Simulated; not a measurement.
# C3H5NO: vertical energies of changing the electron count from a Python script

What does it cost to change the electron count of C3H5NO? Wanted for C3H5NO: vertical energies of changing the electron count.

Program: an electronic-structure code through its Python package. Level of theory: B3LYP/def2-SVPD. These are calculated values, not measurements.

**1. The structure**

Bond lengths: C1–C2 1.476 Å, C2–N3 1.354 Å, C2–C4 1.317 Å, C4–O5 1.183 Å, C1–H6 1.125 Å, C1–H7 1.046 Å, C1–H8 1.123 Å, N3–H9 1.041 Å, N3–H10 1.053 Å. Angles: C1–C2–N3 115.7°, C1–C2–C4 127.9°, N3–C2–C4 116.3°, C2–C1–H6 110.0°, C2–C1–H7 113.8°, C2–C1–H8 108.2°, H6–C1–H7 111.0°, H6–C1–H8 103.1°, H7–C1–H8 110.2°, C2–N3–H9 116.8°, C2–N3–H10 116.2°, H9–N3–H10 107.6°, C2–C4–O5 173.5°.

No structure file is read: the coordinates are typed or built in the script.

**2. The script**

The input, c3h5no_ip.py:

```python
"""Vertical ionisation energy and electron affinity of C3H5NO."""

import dft


def energy_of(molecule, charge=0, unpaired=0):
    calc = (
        molecule.calculation()
        .basis(gaussian="def2-SVPD")
        .functional("b3lyp")
    )
    if charge:
        calc = calc.charge(charge)
    if unpaired:
        calc = calc.spin("collinear", total=unpaired)
    report = calc.run(threads=1, pin="off").report
    if report["published_state_doubts"]:
        print("  doubts:", report["published_state_doubts"])
    return report["free_energy_ev"]

geometry_ang = [
    ("C", (-1.0424, -0.438, 0.4515)),
    ("C", (0.1572, 0.0516, -0.2563)),
    ("N", (1.3389, -0.1694, 0.3677)),
    ("C", (0.2202, 0.6287, -1.4388)),
    ("O", (0.1433, 1.1329, -2.5066)),
    ("H", (-1.2446, 0.2027, 1.3544)),
    ("H", (-0.995, -1.4501, 0.7125)),
    ("H", (-1.9362, -0.2474, -0.2009)),
    ("H", (2.1333, 0.4476, 0.0998)),
    ("H", (1.3085, -0.2097, 1.4196)),
]
molecule = dft.Crystal.molecule()
for symbol, xyz in geometry_ang:
    molecule = molecule.atom(symbol, xyz)

# total-energy differences at one geometry
parent = energy_of(molecule, 0, 0)
cation = energy_of(molecule, 1, 1)
print(f"E(N)   = {parent:.5f} eV")
print(f"E(N-1) = {cation:.5f} eV  (1 unpaired)")
print(f"vertical ionisation energy {cation - parent:.3f} eV")
anion = energy_of(molecule, -1, 1)
print(f"E(N+1) = {anion:.5f} eV  (1 unpaired)")
print(f"vertical electron affinity {parent - anion:.3f} eV" + ("" if anion < parent else " (unbound in this basis)"))
print(f"fundamental gap IP - EA = {cation + anion - 2 * parent:.3f} eV")
```

**3. What the engine is handed**

The engine receives this input (first run):

```yaml
crystal:
  periodic: [false, false, false]
  atoms:
    - { symbol: C, position_ang: [-1.0424, -0.438, 0.4515] }
    - { symbol: C, position_ang: [0.1572, 0.0516, -0.2563] }
    - { symbol: "N", position_ang: [1.3389, -0.1694, 0.3677] }
    - { symbol: C, position_ang: [0.2202, 0.6287, -1.4388] }
    - { symbol: O, position_ang: [0.1433, 1.1329, -2.5066] }
    - { symbol: H, position_ang: [-1.2446, 0.2027, 1.3544] }
    - { symbol: H, position_ang: [-0.995, -1.4501, 0.7125] }
    - { symbol: H, position_ang: [-1.9362, -0.2474, -0.2009] }
    - { symbol: H, position_ang: [2.1333, 0.4476, 0.0998] }
    - { symbol: H, position_ang: [1.3085, -0.2097, 1.4196] }
basis:
  gaussian:
    orbitals: def2-SVPD
hamiltonian:
  xc: b3lyp
```

**4. Running it**

Launch:

```bash
$ python c3h5no_ip.py
```

What it wrote:

```text
E(N)   = -6723.27883 eV
E(N-1) = -6715.80598 eV  (1 unpaired)
vertical ionisation energy 7.473 eV
E(N+1) = -6722.49374 eV  (1 unpaired)
vertical electron affinity -0.785 eV (unbound in this basis)
fundamental gap IP - EA = 8.258 eV
```

It took 29 s on 1 thread of Arm Neoverse V1, shared host; peak memory 0.4 GiB.

**5. What changed from run to run**

The engine's inputs for the other runs:

Run 2, against run 1:

```diff
@@ -18,0 +19,4 @@
+magnetization:
+  spin_polarized: true
+  initial_magnetization: 1.0
+total_charge: 1.0
```

Run 3, against run 1:

```diff
@@ -18,0 +19,4 @@
+magnetization:
+  spin_polarized: true
+  initial_magnetization: 1.0
+total_charge: -1.0
```

**6. What each run gave**

The 3 runs, in the order started:

| run | system | unpaired or total moment | energy (eV) | <S²> | SCF cycles | CPU time (s) |
| --- | --- | --- | --- | --- | --- | --- |
| 1 | C3H5NO | not set | -6723.2788 | 0.00 | 19 | 4.4 |
| 2 | C3H5NO, charge +1 | 1 | -6715.8060 | 0.75 | 21 | 10 |
| 3 | C3H5NO, charge -1 | 1 | -6722.4937 | 0.75 | 36 | 14 |

Totals carry meaning only in balanced differences at one level of theory.

**7. Outcome**

```
                  quantity      value
vertical ionisation energy   7.473 eV
vertical electron affinity  -0.785 eV
             runs compared          3
```

The ionisation energy is a difference of two total energies at the neutral geometry. The added electron isn't bound in this basis, so the negative affinity reflects the basis as much as the molecule. At this unrelaxed geometry removing an electron costs 7.47 eV and an added one is unbound in this basis (by 0.79 eV). Caveats:
- The geometry is a force-field or estimated start, not a minimum of this method, and the basis set is short of its limit. All parts are taken at fixed geometry, without zero-point energy. At an unrelaxed start these energies can be a whole eV from those at the minimum, and a small affinity can change sign.
- b3lyp holds the VWN-RPA fit, as in Gaussian; the form of ORCA and Turbomole is b3lyp5.
- A negative electron affinity means that the anion is unbound here; its size hangs on the basis and tends to about zero as the basis grows, and so does its part in any gap built on it.
